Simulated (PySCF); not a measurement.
# HF/STO-3G run of CS (carbon monosulfide)

What is the vertical singlet–triplet gap of CS (carbon monosulfide) at HF/STO-3G? 

The calculation is run with PySCF 2.14.0.

5 further runs of the same task are left out: 5 set aside as unsound or not needed.

### 1 The structure to begin with

CS has 2 atoms, charge 0, and is taken as a singlet. SMILES: `[C-]#[S+]`. The bond length is the measured one.

Bond lengths: C1–S2 1.535 Å.

### 2 The energy at HF/STO-3G

Contents of run.py:

```python
from pyscf import gto

mol = gto.Mole()
mol.atom = '''
C      0.000000     0.000000     0.000000
S      0.000000     0.000000     2.900618
'''
mol.unit = 'bohr'
mol.max_memory = 1860
mol.basis = 'sto-3g'
mol.verbose = 3
mol.build()

hf = mol.RHF()
hf.conv_tol = 1e-10
hf.kernel()
if not hf.converged:
    hf = hf.newton().run(hf.mo_coeff, hf.mo_occ)

e_final = hf.e_tot
print('Final energy', e_final)
```

On the command line:

```console
$ OMP_NUM_THREADS=1 python run.py
```

Log:

```text
converged SCF energy = -430.471303816543
Final energy -430.47130381654335
```

Wall time 0.79 s (1 thread of Arm Neoverse V1, shared host); peak memory 0.12 GiB.

### 3 The triplet

Contents of run.py:

```python
from pyscf import gto, scf

mol = gto.M(
    atom='''
C    0.000000   0.000000   0.000000
S    0.000000   0.000000   1.534941
''',
    verbose=4,
    charge=0,
    spin=2,
    basis='sto-3g',
    max_memory=1860,
)

mf = scf.UHF(mol)
mf.conv_tol = 1e-10
mf.kernel()
if not mf.converged:
    mf = mf.newton().run(mf.mo_coeff, mf.mo_occ)

e_tot = mf.e_tot
print('Final energy', e_tot)
```

On the command line:

```console
$ OMP_NUM_THREADS=1 python run.py
```

Log:

```text
PySCF version 2.14.0

[INPUT] num. atoms = 2
[INPUT] num. electrons = 22
[INPUT] charge = 0
[INPUT] spin (= nelec alpha-beta = 2S) = 2
[INPUT] symmetry False subgroup None
[INPUT] Mole.unit = angstrom
[INPUT] Symbol           X                Y                Z      unit          X                Y                Z       unit  Magmom
[INPUT]  1 C      0.000000000000   0.000000000000   0.000000000000 AA    0.000000000000   0.000000000000   0.000000000000 Bohr   0.0
[INPUT]  2 S      0.000000000000   0.000000000000   1.534941000000 AA    0.000000000000   0.000000000000   2.900618107366 Bohr   0.0

nuclear repulsion = 33.0963940948349
number of shells = 8
number of NR pGTOs = 42
number of NR cGTOs = 14
basis = sto-3g
ecp = {}

******** <class 'pyscf.scf.uhf.UHF'> ********
method = UHF
initial guess = minao
damping factor = 0
level_shift factor = 0
DIIS = <class 'pyscf.scf.diis.CDIIS'>
diis_start_cycle = 1
diis_space = 8
diis_damp = 0
SCF conv_tol = 1e-10
SCF conv_tol_grad = None
SCF max_cycles = 50
direct_scf = True
direct_scf_tol = 1e-13
number electrons alpha = 12  beta = 10
Set gradient conv threshold to 1e-05
init E= -430.277848783535

[... the frontier-level lines of each cycle are left out ...]


[... 130 lines left out ...]
converged SCF energy = -430.401116733699  <S^2> = 2.5042164  2S+1 = 3.3191664
Final energy -430.40111673369864
```

Wall time 0.72 s (1 thread of Arm Neoverse V1, shared host); peak memory 0.1 GiB.

### 4 Results

At HF/STO-3G:

```
                                        quantity          value
                           singlet: total energy  -430.47130 Eh
                          singlet: dipole moment         0.93 D
                            singlet: HOMO energy       -9.27 eV
                            singlet: LUMO energy        6.84 eV
                          singlet: HOMO–LUMO gap       16.11 eV
                           triplet: total energy  -430.40112 Eh
                          triplet: dipole moment         0.47 D
     triplet: HOMO energy (highest over α and β)       -4.90 eV
      triplet: LUMO energy (lowest over α and β)        6.09 eV
                                   triplet: ⟨S²⟩          2.504
vertical energy of the triplet above the singlet       1.910 eV
```

In words: At this shape the triplet lies 1.91 eV (44 kcal/mol) above the singlet. In a minimal basis such a difference can be off by several eV, whatever the method. ⟨S²⟩ (triplet) is 2.50 where a pure triplet has 2.00: the reference is spin-contaminated.
